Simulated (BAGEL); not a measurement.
# HNO3 (peroxynitrous acid): PBE0/6-311+G(d,p) (density fitting with cc-pvqz-jkfit)

What is the energy change on altering one bond length of HNO3 (peroxynitrous acid) at PBE0/6-311+G** (density fitting with cc-pvqz-jkfit)? 

The results are computed with BAGEL 1.2.2.

2 further runs of the same task are left out: 2 set aside as unsound or not needed. Runs told in other sessions of the task aren't counted.

### 1 Starting point

The species is HNO3 (5 atoms), meant as a singlet with charge 0. SMILES: `O=NOO`. The coordinates come from a PBE0-D4/def2-TZVP relaxation. This is one conformer, not always the lowest.

Bond lengths: O1–N2 1.180 Å, N2–O3 1.353 Å, O3–O4 1.401 Å, O4–H5 0.984 Å. Angles: O1–N2–O3 114.6°, N2–O3–O4 114.1°, O3–O4–H5 101.0°.

### 2 A single-point energy at PBE0/6-311+G(d,p) (density fitting with cc-pvqz-jkfit)

The input, job.json:

```json
{ "bagel": [

{
  "title": "molecule",
  "basis": "6-311+gss.json",
  "df_basis": "cc-pvqz-jkfit",
  "angstrom": "true",
  "geometry": [
    { "atom": "O", "xyz": [    0.136350,   -0.835310,    0.979060 ] },
    { "atom": "N", "xyz": [   -0.871770,   -0.628300,    0.400790 ] },
    { "atom": "O", "xyz": [   -0.775090,    0.288530,   -0.589000 ] },
    { "atom": "O", "xyz": [    0.508600,    0.826880,   -0.747550 ] },
    { "atom": "H", "xyz": [    1.001920,    0.348200,   -0.043280 ] }
  ]
},
{ "title": "ks", "xc_func": "pbe0" },
{ "title": "print", "file": "orbitals.molden", "orbitals": "true" }

]}
```

The basis set 6-311+G** is read from a file made from the Basis Set Exchange's data (not shown).

Command:

```
$ BAGEL_NUM_THREADS=1 BAGEL job.json > job.out
```

Log:

```text
* using 1 threads per process

  ===============================================================
  ===============================================================

  *** Geometry ***

  { "atom" : "O", "xyz" : [      0.257664,     -1.578507,      1.850155 ] },
  { "atom" : "N", "xyz" : [     -1.647407,     -1.187315,      0.757383 ] },
  { "atom" : "O", "xyz" : [     -1.464708,      0.545243,     -1.113049 ] },
  { "atom" : "O", "xyz" : [      0.961115,      1.562577,     -1.412665 ] },
  { "atom" : "H", "xyz" : [      1.893354,      0.658003,     -0.081787 ] },

  Number of auxiliary basis functions:      475

  Since a DF basis is specified, we compute 2- and 3-index integrals:
    o Being stored without compression. Storage requirement is 0.034 GB

  Number of basis functions:       94
  Number of electrons      :       32

    * METHOD: MOLECULE                             0.21

  *** Kohn-Sham DFT ***

    * Removing 8347 points whose weight is below 1.00e-10
    * Grid points: 66183

  === Nuclear Repulsion ===
   124.5052063583

       - DIIS with orbital gradients will be used.

  === KS iteration (pbe0 / 6-311+gss.json) ===
      0       -243.22032752          0.26297256           0.24
      1       -234.84392424          0.19934972           0.24
      2       -258.40888150          0.21175157           0.24
      3       -265.28291463          0.16601386           0.24
      4       -274.78852748          0.12080391           0.23
      5       -277.50812015          0.10245360           0.23
      6       -280.32105700          0.03081921           0.24
      7       -280.59550808          0.01090376           0.23
      8       -280.62482934          0.00381322           0.24
      9       -280.62417360          0.00435201           0.24
     10       -280.62862878          0.00090045           0.24
     11       -280.62882583          0.00024934           0.23
     12       -280.62883462          0.00015008           0.24
     13       -280.62884056          0.00002481           0.24
     14       -280.62884069          0.00001779           0.24
     15       -280.62884077          0.00000303           0.24
     16       -280.62884078          0.00000130           0.23
     17       -280.62884078          0.00000059           0.23
     18       -280.62884078          0.00000025           0.24
     19       -280.62884078          0.00000007           0.23
     20       -280.62884078          0.00000002           0.23
     21       -280.62884078          0.00000001           0.24
     22       -280.62884078          0.00000000           0.24
    * SCF iteration converged.

    * Permanent dipole moment:
           (   -0.311099,     0.087212,    -0.204603) a.u.

    * METHOD: KS                                   5.68

    * METHOD: PRINT                                0.02

  ===============================================================
```

It took 6.3 s on 1 thread of Arm Neoverse V2, shared host; peak memory 0.31 GiB.

### 3 The distorted shape

The input, dft.json:

```json
{ "bagel" : [

{
  "title" : "molecule",
  "basis" : "6-311+gss.json",
  "df_basis" : "cc-pvqz-jkfit",
  "angstrom" : "true",
  "geometry" : [
    { "atom" : "O", "xyz" : [      -0.505486,      -1.104481,       1.058334 ] },
    { "atom" : "N", "xyz" : [      -1.513606,      -0.897471,       0.480064 ] },
    { "atom" : "O", "xyz" : [      -1.416926,       0.019359,      -0.509726 ] },
    { "atom" : "O", "xyz" : [       0.508600,       0.826880,      -0.747550 ] },
    { "atom" : "H", "xyz" : [       1.001920,       0.348200,      -0.043280 ] }
  ]
},

{
  "title" : "ks",
  "xc_func" : "pbe0"
},

{
  "title" : "print",
  "file" : "orbitals.molden",
  "orbitals" : "true"
}

]}
```

The basis set 6-311+G** is read from a file made from the Basis Set Exchange's data (not shown).

Command:

```
$ BAGEL_NUM_THREADS=1 BAGEL dft.json > dft.out
```

Log:

```text
* using 1 threads per process

  ===============================================================
  ===============================================================

  *** Geometry ***

  { "atom" : "O", "xyz" : [     -0.955230,     -2.087167,      1.999961 ] },
  { "atom" : "N", "xyz" : [     -2.860301,     -1.695974,      0.907189 ] },
  { "atom" : "O", "xyz" : [     -2.677602,      0.036583,     -0.963243 ] },
  { "atom" : "O", "xyz" : [      0.961115,      1.562577,     -1.412665 ] },
  { "atom" : "H", "xyz" : [      1.893354,      0.658003,     -0.081787 ] },

  Number of auxiliary basis functions:      475

  Since a DF basis is specified, we compute 2- and 3-index integrals:
    o Being stored without compression. Storage requirement is 0.034 GB

  Number of basis functions:       94
  Number of electrons      :       32

    * METHOD: MOLECULE                             0.21

  *** Kohn-Sham DFT ***

    * Removing 7395 points whose weight is below 1.00e-10
    * Grid points: 67135

  === Nuclear Repulsion ===
   110.1740928039

       - DIIS with orbital gradients will be used.

  === KS iteration (pbe0 / 6-311+gss.json) ===
      0       -217.27710100          0.24900010           0.25
      1       -166.78291932          0.23472362           0.25
      2       -235.66270371          0.20729699           0.25
      3       -262.92800386          0.06431535           0.25
      4       -226.38329936          0.24013196           0.24
      5       -233.74823315          0.18791776           0.24
      6       -239.45228185          0.19552384           0.24
      7       -236.62917840          0.18367092           0.25
      8       -237.89591795          0.19448781           0.24
      9       -243.08863973          0.18287671           0.24
[... 27 lines of this table left out ...]
     37       -280.56005579          0.00000027           0.25
     38       -280.56005579          0.00000011           0.24
     39       -280.56005579          0.00000005           0.25
     40       -280.56005579          0.00000001           0.25
    * SCF iteration converged.

    * Permanent dipole moment:
           (   -0.193638,     0.435972,    -0.553334) a.u.

    * METHOD: KS                                  10.30

    * METHOD: PRINT                                0.02

  ===============================================================
```

Wall time 11 s (1 thread of Arm Neoverse V2, shared host); peak memory 0.31 GiB.

### 4 Results

At PBE0/6-311+G** (density fitting with cc-pvqz-jkfit):

| quantity | value |
| --- | --- |
| first shape: total energy | -280.62884 Eh |
| first shape: dipole moment | 0.97 D |
| first shape: HOMO energy | -9.23 eV |
| first shape: LUMO energy | -2.80 eV |
| first shape: HOMO–LUMO gap | 6.43 eV |
| distorted shape: total energy | -280.56006 Eh |
| distorted shape: dipole moment | 1.86 D |
| distorted shape: HOMO energy | -9.54 eV |
| distorted shape: LUMO energy | -5.99 eV |
| distorted shape: HOMO–LUMO gap | 3.55 eV |
| energy change with the O3–O4 bond stretched from 1.401 to 2.101 Å | 1.872 eV |

What this shows: One bond (distorted shape) is far stretched, which a spin-restricted single reference describes badly; a broken-symmetry solution may lie lower. With the O3–O4 bond stretched from 1.401 to 2.101 Å the energy rises by 1.87 eV (181 kJ/mol). The first shape isn't relaxed at this level, so the change isn't measured from a minimum. A restricted reference can't describe the breaking bond well at this length.
